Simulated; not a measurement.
Input (r2SCAN/def2-TZVPD):

Input:
```yaml
crystal:
  periodic: [false, false, false]
  atoms:
    - {symbol: C, position_ang: [-0.01202512, 0.01427588, -0.50049704]}
    - {symbol: N, position_ang: [0.01768870, -0.02099952, 0.73622056]}
    - {symbol: H, position_ang: [0.86542630, 0.31503146, -1.08858367]}
    - {symbol: H, position_ang: [-0.91709646, -0.25369010, -1.06197802]}
basis:
  gaussian:
    orbitals: def2-TZVPD
hamiltonian:
  xc: {name: r2SCAN}
magnetization: {spin_polarized: true, initial_magnetization: 1}
output: {forces: true}
```

End of the output:

```
integrals: 0.01 GiB planned
455 factors; their error is unknown
mean field: 0.24 GiB planned
mean field evaluation 1: about -2553.5044 eV, gradient 2.7e1 eV
mean field evaluation 2: about -2552.2805 eV, gradient 3.1e1 eV
mean field evaluation 4: about -2556.8724 eV, gradient 2.5e0 eV
mean field evaluation 8: about -2556.9077 eV, gradient 6.7e-2 eV
mean field evaluation 16: about -2556.8912 eV, gradient 2.0e-4 eV
mean field -2556.89123396 eV, -93.9640197248 hartree, gradient 5.9e-5 eV, S^2 0.763554; 0 other end points of the search recorded, 0 dependent functions left out
the calculation of the forces begins
reference -2556.89124483 eV, -93.9640201245 hartree; 8, 7 occupied and 84, 85 virtual orbitals, 455 factors
Total energy: -2556.89124483 eV, -93.9640201245 hartree
Atom 0 at    -0.012025     0.014276    -0.500497 Å, force    -0.001750     0.002078    -0.072838 eV/Å
Atom 1 at     0.017689    -0.021000     0.736221 Å, force     0.002891    -0.003432     0.120329 eV/Å
Atom 2 at     0.865426     0.315031    -1.088584 Å, force     0.044718     0.015127    -0.024421 eV/Å
Atom 3 at    -0.917096    -0.253690    -1.061978 Å, force    -0.045859    -0.013772    -0.023069 eV/Å
Dipole moment:    -0.012436     0.014763    -0.517582 e Å
```

It need not be the lowest isomer of its formula.
